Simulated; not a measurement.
**Telling isomers of H2O2Si apart by their spectra**

These gas-phase data were calculated for one isomer of H2O2Si at PBE-D3(BJ)/def2-SVP (harmonic, unscaled wavenumbers; equilibrium rotational constants with average atomic masses):

```
rotational constants            : 24.79, 8.71, 6.445 GHz
all wavenumbers above 1500 cm⁻¹ : 3735, 3659
```

Candidates:

(1) `O[Si]O`, a singlet
(2) `O=[SiH]O`, a singlet

**Question.** Which candidate do the data belong to?

**Answer.** Candidate (1). No mode falls between 2000 and 2380 cm⁻¹, where the Si–H stretch of (2) would stand.

The same quantities for all candidates:

```tsv
	rotational constants (GHz)	wavenumbers above 1500 cm⁻¹	E above the lowest, PBE-D3(BJ)/def2-SVP (kcal/mol)
(1)	24.79, 8.71, 6.445	3735, 3659	0.0
(2)	40.61, 7.378, 6.244	3723, 2235	9.5
```

Harmonic stretches to hydrogen usually lie a few per cent above observed fundamentals. Each candidate is one conformer. Programs: an electronic-structure code.

Run times: 4 timed runs behind this (inputs of 5 atoms) took 18 to 52 s of wall time each, on one thread of AMD EPYC (Zen 3). The hosts were shared, so the times are rough. The program was a development build.
